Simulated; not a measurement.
**fcc La (high-temperature phase)**

Computed with rVV10 (plane waves, PAW).

Settings: plane-wave cutoff 500 eV, 24×24×24 k mesh, Fermi–Dirac smearing 0.1 eV, scalar-relativistic PAW data made under PBE.

Cell: relaxed at this level.

For fcc La (high-temperature phase), the volume per atom comes out as 37.44 Å³/atom, the lattice constant a comes out as 5.310 Å and the band gap comes out as none.

Note: the relaxation could not lower the start's symmetry, so the cell can be a saddle point above a distorted one.

Spin–orbit coupling is not included.

The computed numbers hold no vibrational or temperature effects.

The result took very roughly 50 core-seconds.

The program is a quantum-chemistry and plane-wave code.
